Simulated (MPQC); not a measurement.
**CS (carbon monosulfide): levels of theory compared**

Wanted: a comparison of 6 runs (HF/STO-3G, HF/3-21G, HF/def2-SVP, B3LYP/pcseg-1, BLYP/aug-cc-pVDZ, MP2/pcseg-2) of CS (carbon monosulfide). 

The calculation is run with MPQC 2.3.1.

5 further runs of the same task are left out: 4 that didn't finish, 1 set aside as unsound or not needed.

## Step 1: Starting point

The species is CS (2 atoms), meant as a singlet with charge 0. As SMILES, `[C-]#[S+]`. The bond length is the measured one.

Bond lengths: C1–S2 1.535 Å.

## Step 2: Energy and gradient at HF/STO-3G (run 1)

Contents of run.in:

```
molecule<Molecule>: (
    symmetry = c1
    unit = bohr
    { atoms geometry } = {
        C  [ 0.00000000     0.00000000     0.00000000 ]
        S  [ 0.00000000     0.00000000     2.90061811 ]
    }
)
basis<GaussianBasisSet>: (
    name = "STO-3G"
    molecule = $:molecule
    basisdir = "."
    puream = yes
)
mpqc: (
    checkpoint = no
    savestate = no
    restart = no
    do_energy = yes
    do_gradient = yes
    optimize = no
    mole<CLHF>: (
        molecule = $:molecule
        basis = $:basis
        total_charge = 0
        memory = 1000000000
        print_evals = yes
        print_npa = yes
        maxiter = 120
        value_accuracy = 1e-08
        guess_wavefunction<ExtendedHuckelWfn>: (
            molecule = $:molecule
            total_charge = 0
            multiplicity = 1
            basis<GaussianBasisSet>: (
                name = "STO-3G"
                molecule = $:molecule
            )
        )
    )
)
```

The basis set STO-3G is read from a file made from the Basis Set Exchange's data (not shown).

Started as:

```bash
$ mpqc run.in > run.out
```

The log of the run:

```text
MPQC: Massively Parallel Quantum Chemistry
[...]
  CLSCF::init: total charge = 0
[...]
  nbasis = 14
[...]
  iter     1 energy = -376.3408847730 delta = 6.01084e-01
[...]
  LUMO is    12   A =   0.251297
  total scf energy = -430.4713037998
[...]
Value of the MolecularEnergy: -430.4713037998
  Gradient of the MolecularEnergy:
      1    0.0000000000
      2    0.0000000000
      3   -0.0238754600
      4   -0.0000000000
      5   -0.0000000000
      6    0.0238754600
  Function Parameters:
    value_accuracy    = 2.013017e-09 (1.000000e-08) (computed)
    gradient_accuracy = 2.013017e-07 (1.000000e-06) (computed)
    hessian_accuracy  = 0.000000e+00 (1.000000e-04)
[...]
      symmetry = c1
[...]
```

It took 0.1 s on 1 thread of Arm Neoverse V1, shared host.

## Step 3: Energy and forces at HF/3-21G (run 2)

Contents of run.in:

```
molecule<Molecule>: (
    symmetry = c1
    unit = angstrom
    { atoms geometry } = {
        C  [ 0.000000 0.000000 0.000000 ]
        S  [ 0.000000 0.000000 1.534941 ]
    }
)
basis<GaussianBasisSet>: (
    name = "3-21G"
    molecule = $:molecule
    basisdir = "."
    puream = yes
)
mpqc: (
    checkpoint = no
    savestate = no
    restart = no
    do_energy = yes
    do_gradient = yes
    optimize = no
    mole<CLHF>: (
        molecule = $:molecule
        basis = $:basis
        total_charge = 0
        memory = 1000000000
        print_evals = yes
        print_npa = yes
        maxiter = 120
        value_accuracy = 1e-08
        guess_wavefunction<CLHF>: (
            molecule = $:molecule
            total_charge = 0
            memory = 1000000000
            value_accuracy = 1e-3
            basis<GaussianBasisSet>: (
                name = "3-21G"
                molecule = $:molecule
            )
        )
    )
)
```

The basis set 3-21G is read from a file made from the Basis Set Exchange's data (not shown).

Started as:

```bash
$ mpqc run.in > run.out
```

The log of the run:

```text
MPQC: Massively Parallel Quantum Chemistry
[...]
      CLSCF::init: total charge = 0
[...]
      nbasis = 22
[...]
      iter     1 energy = -432.4717352249 delta = 3.49687e-01
[...]
  LUMO is    12   A =   0.068184
  total scf energy = -433.1220861890
[...]
Value of the MolecularEnergy: -433.1220861890
  Gradient of the MolecularEnergy:
      1    0.0000000000
      2   -0.0000000000
      3    0.0319781406
      4   -0.0000000000
      5    0.0000000000
      6   -0.0319781406
  Function Parameters:
    value_accuracy    = 6.096061e-09 (1.000000e-08) (computed)
    gradient_accuracy = 6.096061e-07 (1.000000e-06) (computed)
    hessian_accuracy  = 0.000000e+00 (1.000000e-04)
[...]
      symmetry = c1
[...]
```

Run time: 0.12 s. Hardware: 1 thread of Arm Neoverse V1, shared host.

## Step 4: Energy and forces at HF/def2-SVP (run 3)

Contents of mol.in:

```
% CS
molecule<Molecule>: (
    symmetry = c1
    unit = angstrom
    { atoms geometry } = {
        C  [ 0.000000 0.000000 0.000000 ]
        S  [ 0.000000 0.000000 1.534941 ]
    }
)
basis<GaussianBasisSet>: (
    name = "def2-SVP"
    molecule = $:molecule
    basisdir = "."
    puream = yes
)
mpqc: (
    checkpoint = no
    savestate = no
    restart = no
    do_energy = yes
    do_gradient = yes
    optimize = no
    mole<CLHF>: (
        molecule = $:molecule
        basis = $:basis
        total_charge = 0
        memory = 1000000000
        print_evals = yes
        print_npa = yes
        maxiter = 120
        value_accuracy = 1e-08
        guess_wavefunction<CLHF>: (
            molecule = $:molecule
            total_charge = 0
            memory = 1000000000
            value_accuracy = 1e-3
            basis<GaussianBasisSet>: (
                name = "STO-3G"
                molecule = $:molecule
            )
        )
    )
)
```

The basis set def2-SVP is read from a file made from the Basis Set Exchange's data (not shown).

Started as:

```bash
$ mpqc mol.in > mol.out
```

The log of the run:

```text
MPQC: Massively Parallel Quantum Chemistry
[...]
      CLSCF::init: total charge = 0
[...]
      nbasis = 14
[...]
      iter     1 energy = -430.2222860924 delta = 6.39501e-01
[...]
  LUMO is    12   A =   0.067968
  total scf energy = -435.1639322547
[...]
Value of the MolecularEnergy: -435.1639322547
  Gradient of the MolecularEnergy:
      1    0.0000000000
      2    0.0000000000
      3   -0.0268704960
      4   -0.0000000000
      5   -0.0000000000
      6    0.0268704960
  Function Parameters:
    value_accuracy    = 6.399985e-09 (1.000000e-08) (computed)
    gradient_accuracy = 6.399985e-07 (1.000000e-06) (computed)
    hessian_accuracy  = 0.000000e+00 (1.000000e-04)
[...]
      symmetry = c1
[...]
```

Wall time 0.22 s (1 thread of Arm Neoverse V1, shared host).

Runs 4 to 5 aren't shown in full; the table further down has their settings and results.

## Step 5: Energy and forces at MP2/pcseg-2 (run 6)

Contents of job.in:

```
molecule<Molecule>: (
    symmetry = c1
    unit = angstrom
    { atoms geometry } = {
        C  [ 0.000000 0.000000 0.000000 ]
        S  [ 0.000000 0.000000 1.534941 ]
    }
)
basis<GaussianBasisSet>: (
    name = "pcseg-2"
    molecule = $:molecule
    basisdir = "."
    puream = yes
)
mpqc: (
    checkpoint = no
    savestate = no
    restart = no
    do_energy = yes
    do_gradient = yes
    optimize = no
    mole<MBPT2>: (
        molecule = $:molecule
        basis = $:basis
        memory = 1000000000
        method = mp
        nfzc = 6
        reference<CLHF>: (
            molecule = $:molecule
            basis = $:basis
            total_charge = 0
            memory = 1000000000
            print_evals = yes
            maxiter = 120
            value_accuracy = 1e-08
            guess_wavefunction<CLHF>: (
                molecule = $:molecule
                total_charge = 0
                memory = 1000000000
                value_accuracy = 1e-3
                basis<GaussianBasisSet>: (
                    name = "STO-3G"
                    molecule = $:molecule
                )
            )
        )
    )
)
```

The basis set pcseg-2 is read from a file made from the Basis Set Exchange's data (not shown).

Started as:

```bash
$ mpqc job.in > job.out
```

The log of the run:

```text
MPQC: Massively Parallel Quantum Chemistry
[...]
      CLSCF::init: total charge = 0
[...]
      nbasis = 14
[...]
      iter     1 energy = -430.2222860924 delta = 6.39501e-01
[...]
  LUMO is    12   A =   0.055357
  total scf energy = -435.3449647268
[...]
  MP2 correlation energy [au]:         -0.292598752850
  MP2 energy [au]:                   -435.637563479655
[...]
Value of the MolecularEnergy: -435.6375634797
  Gradient of the MolecularEnergy:
      1    0.0000000000
      2   -0.0000000000
      3   -0.0004790878
      4   -0.0000000000
      5    0.0000000000
      6    0.0004790878
[...]
        symmetry = c1
[...]
```

It took 9 s on 1 thread of Arm Neoverse V1, shared host; peak memory 0.49 GiB.

## Step 6: The series

```
run             level  starting guess  integration grid  energy (Eh)  HOMO energy (eV)  LUMO energy (eV)  HOMO–LUMO gap (eV)  wall time
  1         HF/STO-3G   huckel STO-3G                 –  -430.471304             -9.27              6.84               16.11      0.1 s
  2          HF/3-21G           3-21G                 –  -433.122086            -12.70              1.86               14.55     0.12 s
  3       HF/def2-SVP          STO-3G                 –  -435.163932            -12.64              1.85               14.49     0.22 s
  4     B3LYP/pcseg-1          STO-3G             xfine  -436.207874             -8.61             -2.46                6.15      2.8 s
  5  BLYP/aug-cc-pVDZ           3-21G             xfine  -436.218588             -7.33             -3.21                4.12       10 s
  6       MP2/pcseg-2          STO-3G                 –  -435.637563            -12.61              1.51               14.12        9 s
```

## Step 7: Summary of results

```
                                          quantity          value
                               run 6: total energy  -435.63756 Eh
        run 6: HOMO energy (Hartree–Fock orbitals)      -12.61 eV
        run 6: LUMO energy (Hartree–Fock orbitals)        1.51 eV
      run 6: HOMO–LUMO gap (Hartree–Fock orbitals)       14.12 eV
run 6: correlation energy (6 core orbitals frozen)     -292.6 mEh
                   run 6: largest force on an atom     0.025 eV/Å
```

Over runs 1, 2, 3, 4, 5 the HOMO–LUMO gap runs from 4.12 eV (BLYP/aug-cc-pVDZ) to 16.11 eV (HF/STO-3G). The two ends differ in method and basis. Totals of different functionals can't be ranked against each other. In run 1 the basis is minimal, so the values are rough. All runs together took 23 s, the longest 10 s.
